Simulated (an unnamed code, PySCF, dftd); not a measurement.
System: F2, charge 0, singlet. F2 (molecular fluorine, SMILES FF).
B3LYP-D3(BJ)/def2-TZVP minimum from the unnamed code:
```
F
F 1 1.3965
```

Quantity: enthalpy of formation at 298 K (by atomisation, with ideal-gas terms from PySCF's Hessian at B3LYP-D3(BJ)/def2-TZVP and the atoms' measured values of the G2/97 table; no spin-orbit terms), in kcal/mol. Open shells are spin-unrestricted; no spin-orbit coupling. Cores are frozen in correlated methods. Rows without X2C or -DK are non-relativistic. CBS(X,Y): correlation extrapolated as X^-3, Hartree-Fock from the larger set (Q,5: extrapolated as (X+1)exp(-9√X)). A bracket is a step between two methods taken in the basis named. Functionals run without relativity, which enters their misses. 'core' is core correlation in cc-pwCVTZ, 'X2C' scalar relativity in cc-pVTZ-DK, both at CCSD(T). The restricted determinant of F2 (FF, singlet) is unstable towards broken spin symmetry in at least one set run.

Compared with CCSD(T)/CBS(cc-pVQZ,cc-pV5Z) + [CCSDT(Q) - CCSD(T)]/cc-pVQZ + [CCSDTQ - CCSDT(Q)]/cc-pVDZ + core + X2C (unnamed code): -0.5 kcal/mol.

Costs are rough ratios of core time, to one figure, on one kind of shared machine, summed over the single points of the molecules; atoms, geometries and frequencies are left out. The first row took roughly 0.9 core seconds; short runs hold start-up time.

```tsv
level	program	cost relative to the first row	difference (kcal/mol)
PBE-D3(BJ)/def2-TZVPD	unnamed code + dftd3	1	-13.6
wB97M-V/def2-TZVPD	unnamed code	3	1.7
CCSD(T)/CBS(cc-pVQZ,cc-pV5Z)	unnamed code	60	0.6
CCSD(T)/CBS(cc-pVQZ,cc-pV5Z) + [CCSDT(Q) - CCSD(T)]/cc-pVDZ + core + X2C	unnamed code	100	-0.4
CCSDTQ/cc-pVDZ	unnamed code	300	12.0
CCSD(T)/CBS(cc-pVQZ,cc-pV5Z) + [CCSDTQ - CCSD(T)]/cc-pVDZ + core + X2C	unnamed code	400	-0.3
CCSDT(Q)/cc-pVQZ	unnamed code	800	1.7
```

The dearest row costs roughly 800 times the first. Costs within a factor of two don't rank. The table holds for this case alone.
